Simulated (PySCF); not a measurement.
C₄H₁₀, triplet, at the geometry of the source list (a higher spin typed on purpose: for a closed-shell molecule this is an excited state) (in this run its highest filled SCF level lies above zero, so its values depend strongly on the basis, on diffuse functions most of all). Base run: R2SCAN/6-31G* run with PySCF.

Geometry (Å):
```xyz
14

C     -0.0359     1.3634    -0.4885
C      0.0298     0.1219     0.3965
C      1.2603    -0.7125     0.0525
C     -1.2391    -0.7112     0.2398
H      0.8581     1.9708    -0.3651
H     -0.1145     1.0782    -1.5357
H     -0.9009     1.9717    -0.2334
H      0.1082     0.4433     1.4417
H      2.1689    -0.1285     0.1819
H      1.2132    -1.0482    -0.9815
H      1.3221    -1.5885     0.6945
H     -1.2055    -1.5872     0.8838
H     -2.1177    -0.1263     0.5031
H     -1.3470    -1.0469    -0.7897
```
Charge 0, spin multiplicity 3.
Orbitals are unrestricted.
All else is at PySCF's defaults.
Base energy -157.98217 Eh.

The base run was repeated with changes; each row names its change, and settings that it needs were set with it.

```json
[
 {"change": "base", "ΔE vs base (µEh)": "0.0", "SCF cycles": "17", "<S^2>": "2.004", "outcome": "converged"},
 {"change": "diis_space = 12", "ΔE vs base (µEh)": "0.0", "SCF cycles": "16", "<S^2>": "2.004", "outcome": "converged"},
 {"change": "solver = newton; init_guess = 1e", "ΔE vs base (µEh)": "-", "SCF cycles": "-", "<S^2>": "-", "outcome": "cut at the time limit"},
 {"change": "conv_tol = 1e-12", "ΔE vs base (µEh)": "0.0", "SCF cycles": "20", "<S^2>": "2.004", "outcome": "converged"},
 {"change": "diis_space = 2", "ΔE vs base (µEh)": "-", "SCF cycles": "50", "<S^2>": "-", "outcome": "not converged"},
 {"change": "DIIS = EDIIS", "ΔE vs base (µEh)": "-", "SCF cycles": "50", "<S^2>": "-", "outcome": "not converged"},
 {"change": "level_shift = 0.1 (with mf.max_cycle = 100)", "ΔE vs base (µEh)": "0.0", "SCF cycles": "28", "<S^2>": "2.004", "outcome": "converged"},
 {"change": "conv_tol = 1e-4", "ΔE vs base (µEh)": "166", "SCF cycles": "7", "<S^2>": "2.004", "outcome": "converged"},
 {"change": "diis = off (with mf.max_cycle = 100)", "ΔE vs base (µEh)": "-", "SCF cycles": "100", "<S^2>": "-", "outcome": "not converged"},
 {"change": "conv_tol = 1e-7", "ΔE vs base (µEh)": "0.1", "SCF cycles": "14", "<S^2>": "2.004", "outcome": "converged"},
 {"change": "conv_tol = 1e-6", "ΔE vs base (µEh)": "0.3", "SCF cycles": "12", "<S^2>": "2.004", "outcome": "converged"},
 {"change": "DIIS = ADIIS", "ΔE vs base (µEh)": "0.0", "SCF cycles": "40", "<S^2>": "2.004", "outcome": "converged"}
]
```

Open shells are given as the SCF converged; they aren't shown to be the lowest states, and a large step between rows can be another state.
